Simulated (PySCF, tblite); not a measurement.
# C₄H₁₀N₂: Lewis adducts

Wanted: Lewis adducts for C₄H₁₀N₂ (`CNN=C(C)C`).

Programs: tblite 0.8.0 and PySCF 2.14.0, with routines of our own; each step states its level. All values are computed. Atoms count from 0.

### 1 The system as given

16 atoms, charge 0, multiplicity 1; geometry from: start built from the parent or by distance geometry.

### 2 Relaxing the molecule with GFN2-xTB

The job: settings as JSON, then the geometry in Å.

```
{"job": {"kind": "relax", "xc": "GFN2-xTB", "basis": "xTB"}, "charge": 0, "multiplicity": 1}
C      2.658800     0.126400    -0.644100
N      1.259900    -0.293600    -0.530400
N      0.412700     0.604500     0.004800
C     -0.819400     0.236100     0.242700
C     -1.348700    -1.175200     0.035900
C     -1.778300     1.223000     0.857700
H      2.676400     1.084600    -1.195900
H      3.088800     0.257100     0.362100
H      3.201000    -0.638700    -1.194600
H      1.120000    -1.269900    -0.214500
H     -0.926200    -1.856300     0.759300
H     -2.443100    -1.190900     0.120800
H     -1.095900    -1.507300    -0.965100
H     -2.615500     1.356700     0.190200
H     -1.280700     2.206200     1.012400
H     -2.124900     0.855100     1.853900
```

The run is started by

```console
$ OMP_NUM_THREADS=1 python redox_run.py task.json out
```

This one command runs all jobs of the session in turn.

Output:

```text
step      E/eV     max force
  0    -529.65765    2.356
  1    -529.73203    1.750
  2    -529.76456    0.358
  3    -529.77703    0.271
  4    -529.78403    0.146
  5    -529.78622    0.120
  6    -529.78842    0.109
  7    -529.79008    0.137
  8    -529.79180    0.104
  9    -529.79314    0.089
 10    -529.79443    0.102
 11    -529.79586    0.118
 12    -529.79760    0.123
 13    -529.79966    0.139
 14    -529.80223    0.168
 15    -529.80549    0.173
 16    -529.80913    0.213
 17    -529.81208    0.168
 18    -529.81382    0.080
 19    -529.81480    0.069
 20    -529.81565    0.105
 21    -529.81656    0.117
 22    -529.81745    0.091
 23    -529.81825    0.070
 24    -529.81896    0.066
 25    -529.81969    0.067
 26    -529.82049    0.079
 27    -529.82133    0.072
 28    -529.82207    0.070
 29    -529.82264    0.064
 30    -529.82314    0.069
 31    -529.82370    0.070
 32    -529.82426    0.056
 33    -529.82470    0.056
 34    -529.82504    0.049
 35    -529.82537    0.067
 36    -529.82576    0.066
 37    -529.82618    0.050
 38    -529.82655    0.048
 39    -529.82688    0.047
 40    -529.82724    0.050
 41    -529.82766    0.054
 42    -529.82811    0.063
 43    -529.82856    0.059
 44    -529.82910    0.066
 45    -529.82983    0.096
 46    -529.83068    0.097
 47    -529.83141    0.068
 48    -529.83192    0.063
 49    -529.83229    0.082
 50    -529.83283    0.065
 51    -529.83363    0.053
 52    -529.83435    0.067
 53    -529.83474    0.061
 54    -529.83509    0.046
 55    -529.83536    0.034
 56    -529.83552    0.031
 57    -529.83565    0.039
 58    -529.83580    0.039
 59    -529.83594    0.031
 60    -529.83601    0.023
 61    -529.83607    0.022
 62    -529.83615    0.026
 63    -529.83626    0.026
 64    -529.83636    0.024
 65    -529.83644    0.023
 66    -529.83653    0.031
 67    -529.83667    0.037
 68    -529.83687    0.039
 69    -529.83705    0.035
 70    -529.83716    0.025
 71    -529.83724    0.028
 72    -529.83735    0.033
 73    -529.83750    0.036
 74    -529.83763    0.024
 75    -529.83770    0.018
 76    -529.83775    0.019
 77    -529.83779    0.019
 78    -529.83786    0.019
 79    -529.83793    0.017
 80    -529.83797    0.020
 81    -529.83800    0.016
 82    -529.83802    0.010
 83    -529.83804    0.008
```

Along the way: (not every step is listed)

| step | energy from step 0 (eV) | largest force (eV/Å) |
| --- | --- | --- |
| 0 | 0.0000 | 2.3563 |
| 1 | -0.0744 | 1.7501 |
| 2 | -0.1069 | 0.3583 |
| 3 | -0.1194 | 0.2706 |
| 4 | -0.1264 | 0.1465 |
| 5 | -0.1286 | 0.1197 |
| 6 | -0.1308 | 0.1089 |
| 7 | -0.1324 | 0.1367 |
| 8 | -0.1341 | 0.1036 |
| 15 | -0.1478 | 0.1733 |
| 22 | -0.1598 | 0.0911 |
| 29 | -0.1650 | 0.0638 |
| 36 | -0.1681 | 0.0662 |
| 43 | -0.1709 | 0.0592 |
| 50 | -0.1752 | 0.0652 |
| 57 | -0.1780 | 0.0387 |
| 64 | -0.1787 | 0.0237 |
| 71 | -0.1796 | 0.0279 |
| 78 | -0.1802 | 0.0190 |
| 79 | -0.1803 | 0.0166 |
| 80 | -0.1803 | 0.0196 |
| 81 | -0.1803 | 0.0158 |
| 82 | -0.1804 | 0.0104 |
| 83 | -0.1804 | 0.0082 |

Close pairs (by a distance rule), those that changed most:

| bond | before (Å) | after (Å) | change (Å) |
| --- | --- | --- | --- |
| N2–C3 | 1.308 | 1.269 | -0.039 |
| C5–H14 | 1.113 | 1.085 | -0.027 |
| C5–H15 | 1.117 | 1.090 | -0.027 |
| C0–N1 | 1.465 | 1.443 | -0.022 |
| C0–H6 | 1.106 | 1.088 | -0.018 |
| N1–H9 | 1.036 | 1.019 | -0.017 |
| C4–H10 | 1.080 | 1.092 | +0.013 |
| C4–H11 | 1.098 | 1.086 | -0.012 |

The final coordinates are the input of the step that follows.

### 3 Vibrational analysis with GFN2-xTB

The job: settings as JSON, then the geometry in Å.

```
{"job": {"kind": "ir", "xc": "GFN2-xTB", "basis": "xTB"}, "charge": 0, "multiplicity": 1}
C      2.628606     0.136728    -0.542639
N      1.252758    -0.283468    -0.651202
N      0.361756     0.558855    -0.090060
C     -0.810827     0.199826     0.235431
C     -1.358319    -1.203873     0.134150
C     -1.737669     1.256185     0.749765
H      2.656910     1.214441    -0.687409
H      3.076604    -0.097811     0.431565
H      3.209925    -0.349680    -1.325873
H      1.106030    -1.282149    -0.511855
H     -0.742389    -1.902558     0.704959
H     -2.372304    -1.243384     0.520801
H     -1.366535    -1.536118    -0.904912
H     -2.612072     1.333968     0.103956
H     -1.226680     2.213499     0.775782
H     -2.080991     1.003428     1.752816
```

Output:

```text
mode    cm-1     km/mol
  1     103.6      0.23
  2     137.5      7.04
  3     144.8      0.26
  4     169.9      0.83
  5     183.1      2.14
  6     290.7      8.46
  7     332.2      0.84
  8     397.0     21.22
  9     478.0      1.23
 10     564.5      7.69
 11     654.9    122.67
 12     850.5      0.88
 13     956.1      0.73
 14     966.1      3.83
 15     989.1     24.76
 16    1057.8     13.82
 17    1076.7     16.26
 18    1100.1     26.17
 19    1151.6     11.18
 20    1238.1    157.13
 21    1258.8     57.65
 22    1371.2     21.06
 23    1387.0     13.81
 24    1393.3      7.55
 25    1402.2      3.90
 26    1472.5      7.79
 27    1474.0      3.04
 28    1475.3      8.13
 29    1486.6      1.62
 30    1486.9      2.47
 31    1493.1      0.22
 32    1720.2     34.73
 33    2894.1     89.20
 34    2970.2     32.57
 35    2992.1     28.50
 36    2994.7     26.57
 37    3002.2     46.82
 38    3006.2     32.14
 39    3042.5     12.52
 40    3053.1     23.95
 41    3066.1     23.05
 42    3261.1     30.97
ZPE 362.146  H(298)-E 385.992  G(298)-E 278.964 kJ/mol  S 358.97 J/(mol K)
```

The strongest bands and the atoms that carry them (share of the mass-weighted mode):

| cm⁻¹ | km/mol | atoms |
| --- | --- | --- |
| 655 | 122.7 | H9 64 %, N1 17 % |
| 1238 | 157.1 | N2 29 %, N1 29 %, H9 22 % |
| 1259 | 57.6 | C3 60 % |
| 1720 | 34.7 | C3 55 %, N2 41 % |
| 2894 | 89.2 | H7 92 % |
| 2970 | 32.6 | H10 83 % |
| 3002 | 46.8 | H8 92 % |
| 3006 | 32.1 | H15 48 %, H13 47 % |

### 4 Optimising the geometry at PBE0-D3(BJ)/ma-def2-SVP

Settings changed since step 3:

```diff
@@ -1,2 +1,2 @@
-{"job": {"kind": "ir", "xc": "GFN2-xTB", "basis": "xTB"}, "charge": 0, "multiplicity": 1}
+{"job": {"xc": "PBE0", "basis": "ma-def2-SVP", "d3": "d3bj", "grid": 1, "kind": "geom"}, "charge": 0, "multiplicity": 1}
 C      2.628606     0.136728    -0.542639
```

Output:

```text
step   0  E = -267.41345989  max force = 0.015521
step   1  E = -267.41574141  max force = 0.002932
step   2  E = -267.41593227  max force = 0.000763
step   3  E = -267.41607262  max force = 0.001021
step   4  E = -267.41607890  max force = 0.000293
optimisation converged
```

Wall time 23 s (1 thread of AMD EPYC 9R45, shared host); peak memory 0.61 GiB.

The steps of the relaxation:

| step | energy from step 0 (eV) | largest force component (eV/Å) |
| --- | --- | --- |
| 0 | 0.0000 | 0.7981 |
| 1 | -0.0621 | 0.1508 |
| 2 | -0.0673 | 0.0392 |
| 3 | -0.0711 | 0.0525 |
| 4 | -0.0713 | 0.0151 |

Distances of close pairs at the start and the end, largest changes first:

| bond | before (Å) | after (Å) | change (Å) |
| --- | --- | --- | --- |
| C5–H13 | 1.090 | 1.104 | +0.014 |
| N2–C3 | 1.269 | 1.282 | +0.014 |
| C5–H15 | 1.090 | 1.103 | +0.014 |
| C4–H12 | 1.091 | 1.104 | +0.014 |
| C4–H10 | 1.092 | 1.106 | +0.013 |
| C5–H14 | 1.085 | 1.098 | +0.012 |
| C4–H11 | 1.086 | 1.098 | +0.012 |
| C0–H6 | 1.088 | 1.099 | +0.011 |

The next job starts from the end point, and lists it.

| at the end point | value |
| --- | --- |
| point group (found at 0.08 Å tolerance) | C1 |
| rotational constants (GHz, main isotopes) | 7.462, 2.080, 1.688 |
| dipole moment (D) | 2.00 |

### 5 Harmonic vibrations (C4H10N2): PBE0-D3(BJ)/ma-def2-SVP

The job: settings as JSON, then the geometry in Å.

```
{"job": {"xc": "PBE0", "basis": "ma-def2-SVP", "d3": "d3bj", "grid": 2, "kind": "hessian"}, "charge": 0, "multiplicity": 1}
C      2.596255     0.107158    -0.620997
N      1.206366    -0.269281    -0.638227
N      0.369034     0.605503    -0.045220
C     -0.812936     0.230915     0.282362
C     -1.315630    -1.167123     0.060041
C     -1.733395     1.244166     0.886133
H      2.702252     1.114561    -1.046939
H      3.040212     0.115708     0.393381
H      3.164727    -0.593586    -1.249572
H      1.035192    -1.256504    -0.448958
H     -0.703235    -1.913868     0.598385
H     -2.351701    -1.285479     0.403166
H     -1.274843    -1.431585    -1.011486
H     -2.639953     1.374033     0.270004
H     -1.224533     2.212917     0.972630
H     -2.071661     0.929302     1.888179
```

Output:

```text
coarse grid: 12672 points
cycle   1  E = -267.3501906427  dE =  5.318e-01  |g| = 3.471e-01  |ddm| = 4.550e+00
cycle   2  E = -267.3539555383  dE = -3.765e-03  |g| = 3.426e-01  |ddm| = 1.574e+00
cycle   3  E = -267.3836802438  dE = -2.972e-02  |g| = 6.287e-02  |ddm| = 8.015e-01
cycle   4  E = -267.3841187265  dE = -4.385e-04  |g| = 4.232e-02  |ddm| = 1.205e-01
cycle   5  E = -267.3845189568  dE = -4.002e-04  |g| = 7.533e-03  |ddm| = 7.016e-02
cycle   6  E = -267.3845300917  dE = -1.113e-05  |g| = 3.581e-03  |ddm| = 1.492e-02
cycle   7  E = -267.3845329487  dE = -2.857e-06  |g| = 4.558e-04  |ddm| = 5.110e-03
final grid: 120536 points
cycle   8  E = -267.4160705350  dE = -2.767e-05  |g| = 7.795e-03  |ddm| = 5.832e-02
cycle   9  E = -267.4160660803  dE =  4.455e-06  |g| = 8.973e-03  |ddm| = 2.587e-02
cycle  10  E = -267.4160861937  dE = -2.011e-05  |g| = 1.685e-03  |ddm| = 1.499e-02
cycle  11  E = -267.4160868688  dE = -6.751e-07  |g| = 2.077e-04  |ddm| = 2.402e-03
cycle  12  E = -267.4160868777  dE = -8.871e-09  |g| = 7.064e-05  |ddm| = 3.981e-04
cycle  13  E = -267.4160868787  dE = -9.913e-10  |g| = 2.250e-05  |ddm| = 1.059e-04
cycle  14  E = -267.4160868788  dE = -9.828e-11  |g| = 6.235e-06  |ddm| = 4.730e-05
converged SCF energy = -267.4160868788

mode    cm-1
  1     108.9
  2     159.3
  3     164.8
  4     193.2
  5     207.4
  6     321.4
  7     344.3
  8     410.9
  9     518.8
 10     580.0
 11     637.0
 12     845.3
 13     950.1
 14     962.7
 15     996.3
 16    1075.8
 17    1084.2
 18    1138.5
 19    1209.0
 20    1257.5
 21    1299.3
 22    1381.1
 23    1399.2
 24    1427.4
 25    1445.9
 26    1449.7
 27    1454.0
 28    1458.9
 29    1463.2
 30    1482.4
 31    1527.1
 32    1751.6
 33    3011.4
 34    3024.7
 35    3038.4
 36    3097.4
 37    3110.4
 38    3121.9
 39    3170.0
 40    3173.2
 41    3181.4
 42    3532.8
ZPE 371.840  H(298)-E 394.980  G(298)-E 289.683 kJ/mol  S 353.17 J/(mol K)
```

It took 4.6 min on 1 thread of AMD EPYC 9R45, shared host; peak memory 2.2 GiB.

Zero-point energy 371.84 kJ/mol (xTB gave 362.15).

### 6 Relaxing the molecule with GFN2-xTB

This step treats HO−, `[OH-]`.

The job: settings as JSON, then the geometry in Å.

```
{"job": {"kind": "relax", "xc": "GFN2-xTB", "basis": "xTB"}, "charge": -1, "multiplicity": 1}
O      0.506400    -0.006100    -0.005300
H     -0.500900     0.008700    -0.023000
```

Output:

```text
step      E/eV     max force
  0    -127.37934    1.033
  1    -127.39472    0.033
  2    -127.39473    0.004
```

Hardware: 1 thread of AMD EPYC 9R45, shared host.

Relaxation path:

| step | energy from step 0 (eV) | largest force (eV/Å) |
| --- | --- | --- |
| 0 | 0.0000 | 1.0333 |
| 1 | -0.0154 | 0.0330 |
| 2 | -0.0154 | 0.0040 |

The bond:

| bond | before (Å) | after (Å) | change (Å) |
| --- | --- | --- | --- |
| O0–H1 | 1.008 | 0.979 | -0.029 |

The next job starts from the end point, and lists it.

### 7 Infrared spectrum with GFN2-xTB

The job: settings as JSON, then the geometry in Å.

```
{"job": {"kind": "ir", "xc": "GFN2-xTB", "basis": "xTB"}, "charge": -1, "multiplicity": 1}
O      0.492069    -0.005908    -0.005534
H     -0.486556     0.008444    -0.022764
```

Output:

```text
mode    cm-1     km/mol
  1    3396.9    247.99
ZPE 20.318  H(298)-E 28.995  G(298)-E -22.457 kJ/mol  S 172.57 J/(mol K)
```

The strongest bands and the atoms that carry them (share of the mass-weighted mode):

| cm⁻¹ | km/mol | atoms |
| --- | --- | --- |
| 3397 | 248.0 | H1 94 % |

### 8 Optimising the geometry at PBE0-D3(BJ)/ma-def2-SVP

This step treats HO−, `[OH-]`.

The job: settings as JSON, then the geometry in Å.

```
{"job": {"xc": "PBE0", "basis": "ma-def2-SVP", "d3": "d3bj", "grid": 1, "kind": "geom"}, "charge": -1, "multiplicity": 1}
O      0.492069    -0.005908    -0.005534
H     -0.486556     0.008444    -0.022764
```

Output:

```text
step   0  E = -75.65555322  max force = 0.013210
step   1  E = -75.65573539  max force = 0.001255
step   2  E = -75.65573891  max force = 0.000104
optimisation converged
```

Run time: 0.2 s. Hardware: 1 thread of AMD EPYC 9R45, shared host.

Step by step:

| step | energy from step 0 (eV) | largest force component (eV/Å) |
| --- | --- | --- |
| 0 | 0.0000 | 0.6793 |
| 1 | -0.0050 | 0.0645 |
| 2 | -0.0051 | 0.0053 |

The bond:

| bond | before (Å) | after (Å) | change (Å) |
| --- | --- | --- | --- |
| O0–H1 | 0.979 | 0.965 | -0.014 |

The next job starts from the end point, and lists it.

| at the end point | value |
| --- | --- |
| point group (found at 0.08 Å tolerance) | Cinfv |
| rotational constants (GHz, main isotopes) | 572.4, 572.4 |

### 9 Harmonic vibrations (HO−): PBE0-D3(BJ)/ma-def2-SVP

The job: settings as JSON, then the geometry in Å.

```
{"job": {"xc": "PBE0", "basis": "ma-def2-SVP", "d3": "d3bj", "grid": 2, "kind": "hessian"}, "charge": -1, "multiplicity": 1}
O     -0.080164    -0.301277     0.352455
H      0.085667     0.303806    -0.380751
```

Output:

```text
coarse grid: 1712 points
cycle   1  E = -75.4321863696  dE =  1.836e-02  |g| = 9.497e-01  |ddm| = 1.085e+00
cycle   2  E = -74.3598602102  dE =  1.072e+00  |g| = 2.290e+00  |ddm| = 2.788e+00
cycle   3  E = -75.6387766820  dE = -1.279e+00  |g| = 7.132e-02  |ddm| = 2.139e+00
cycle   4  E = -75.6403299250  dE = -1.553e-03  |g| = 1.482e-02  |ddm| = 8.976e-02
cycle   5  E = -75.6403685805  dE = -3.866e-05  |g| = 3.336e-03  |ddm| = 1.491e-02
cycle   6  E = -75.6403705754  dE = -1.995e-06  |g| = 6.823e-04  |ddm| = 1.775e-03
final grid: 16584 points
cycle   7  E = -75.6557259162  dE =  1.002e-06  |g| = 6.534e-03  |ddm| = 8.235e-03
cycle   8  E = -75.6556997314  dE =  2.618e-05  |g| = 1.316e-02  |ddm| = 1.335e-02
cycle   9  E = -75.6557344502  dE = -3.472e-05  |g| = 6.686e-05  |ddm| = 9.132e-03
cycle  10  E = -75.6557344514  dE = -1.223e-09  |g| = 1.914e-05  |ddm| = 9.229e-05
cycle  11  E = -75.6557344515  dE = -8.293e-11  |g| = 1.696e-06  |ddm| = 2.461e-05
converged SCF energy = -75.6557344515

mode    cm-1
  1    3835.8
ZPE 22.943  H(298)-E 31.619  G(298)-E -19.762 kJ/mol  S 172.33 J/(mol K)
```

Wall time 0.44 s (1 thread of AMD EPYC 9R45, shared host).

Zero-point energy 22.94 kJ/mol (xTB gave 20.32).

### 10 Single point (C4H10N2): wB97X-D3(BJ)/ma-def2-TZVP

Geometry: PBE0-D3(BJ)/ma-def2-SVP.

The job: settings as JSON, then the geometry in Å.

```
{"job": {"kind": "sp", "xc": "wB97X", "basis": "ma-def2-TZVP", "d3": "d3bj", "grid": 2}, "charge": 0, "multiplicity": 1}
C      2.596255     0.107158    -0.620997
N      1.206366    -0.269281    -0.638227
N      0.369034     0.605503    -0.045220
C     -0.812936     0.230915     0.282362
C     -1.315630    -1.167123     0.060041
C     -1.733395     1.244166     0.886133
H      2.702252     1.114561    -1.046939
H      3.040212     0.115708     0.393381
H      3.164727    -0.593586    -1.249572
H      1.035192    -1.256504    -0.448958
H     -0.703235    -1.913868     0.598385
H     -2.351701    -1.285479     0.403166
H     -1.274843    -1.431585    -1.011486
H     -2.639953     1.374033     0.270004
H     -1.224533     2.212917     0.972630
H     -2.071661     0.929302     1.888179
```

Output:

```text
coarse grid: 12672 points
cycle   1  E = -268.1245437539  dE =  8.005e-01  |g| = 3.233e-01  |ddm| = 2.983e+00
cycle   2  E = -268.1440237482  dE = -1.948e-02  |g| = 2.346e-01  |ddm| = 8.740e-01
cycle   3  E = -268.1534658245  dE = -9.442e-03  |g| = 7.999e-02  |ddm| = 3.011e-01
cycle   4  E = -268.1548274839  dE = -1.362e-03  |g| = 2.181e-02  |ddm| = 8.272e-02
cycle   5  E = -268.1549452463  dE = -1.178e-04  |g| = 6.454e-03  |ddm| = 3.926e-02
cycle   6  E = -268.1549566756  dE = -1.143e-05  |g| = 2.327e-03  |ddm| = 1.228e-02
cycle   7  E = -268.1549583181  dE = -1.643e-06  |g| = 8.439e-04  |ddm| = 5.306e-03
final grid: 120536 points
cycle   8  E = -268.1343162460  dE = -5.287e-05  |g| = 3.091e-03  |ddm| = 6.171e-02
cycle   9  E = -268.1343178549  dE = -1.609e-06  |g| = 1.969e-03  |ddm| = 8.569e-03
cycle  10  E = -268.1343186596  dE = -8.048e-07  |g| = 3.525e-04  |ddm| = 2.056e-03
cycle  11  E = -268.1343186893  dE = -2.971e-08  |g| = 2.275e-04  |ddm| = 9.764e-04
cycle  12  E = -268.1343187007  dE = -1.139e-08  |g| = 2.904e-05  |ddm| = 2.929e-04
cycle  13  E = -268.1343187014  dE = -6.729e-10  |g| = 2.258e-05  |ddm| = 1.627e-04
converged SCF energy = -268.1343187014
```

Wall time 9.7 s (1 thread of AMD EPYC 9R45, shared host); peak memory 1.1 GiB.

(Part 1 of 3 ends here.)
